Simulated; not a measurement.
A nudged elastic band was laid between two geometries of H5NSi (7 atoms, charge 0, multiplicity 1).

Level of theory: RKS PBE0-D4/def2-SVP.

```json
{
 "movable images": "7",
 "climbing image": "yes",
 "spring": "5.0 eV/Å²",
 "optimiser": "quadratic models (default)",
 "start path": "through a guess of the saddle point",
 "force threshold": "0.05 eV/Å",
 "iteration limit": "60",
 "end points": "relaxed"
}
```

First end point:

```xyz
7
Properties=species:S:1:pos:R:3
Si 0.378 -0.002 0.127
N 0.844 -0.172 1.787
H 0.128 -0.323 2.488
H 1.574 0.428 2.155
H 1.621 -0.015 -0.702
H -0.379 1.246 -0.236
H -0.493 -1.162 -0.233
```

Last end point:

```xyz
7
Properties=species:S:1:pos:R:3
Si 0.174 0.424 -0.500
N 1.105 -0.096 1.262
H 0.459 -0.463 1.961
H 1.577 0.715 1.665
H 1.819 -0.804 1.090
H -0.890 1.145 0.343
H -0.570 -0.920 -0.436
```

**Question.** What changes between the two ends?

**Answer.** Bonds broken: Si1–H5. Bonds formed: N2–H5.

**Question.** What energy profile does the band end with?

**Answer.** The run converged. The highest image is number 4 of 0 to 8, 2.96 eV above the first end and 1.62 eV above the last; the last end lies 1.35 eV above the first. Neighbouring images differ by up to 1.4 eV, so the band resolves the path poorly. A vibrational analysis at the climbing image gives one clearly imaginary mode, 1525i cm⁻¹: a first-order saddle point. The orbitals stay closed-shell, which can raise the energy where a bond breaks towards radicals; this wasn't checked here.

| image | path coordinate (Å) | energy (eV) | Si1–H5 (Å) | N2–H5 (Å) |
| --- | --- | --- | --- | --- |
| 0 | 0.00 | 0.00 | 1.49 | 2.61 |
| 1 | 0.49 | 0.03 | 1.50 | 2.65 |
| 2 | 0.98 | 0.38 | 1.49 | 2.34 |
| 3 | 1.46 | 1.75 | 1.50 | 1.86 |
| 4 | 1.95 | 2.96 | 1.62 | 1.38 |
| 5 | 2.36 | 2.13 | 1.91 | 1.07 |
| 6 | 2.76 | 1.53 | 2.31 | 1.02 |
| 7 | 3.16 | 1.36 | 2.57 | 1.02 |
| 8 | 3.57 | 1.35 | 2.60 | 1.02 |

**Question.** What is the geometry of the highest image?

**Answer.** 
```xyz
7
Properties=species:S:1:pos:R:3
Si 0.281 0.122 -0.223
N 0.962 -0.093 1.539
H 0.530 -0.637 2.289
H 1.492 0.692 1.911
H 1.686 -0.392 0.402
H -0.604 1.345 -0.276
H -0.673 -1.038 -0.255
```

Run time: 93 s on 1 thread of Intel(R) Xeon(R) 6975P-C (Granite Rapids) (shared host), peak memory 0.12 GiB.
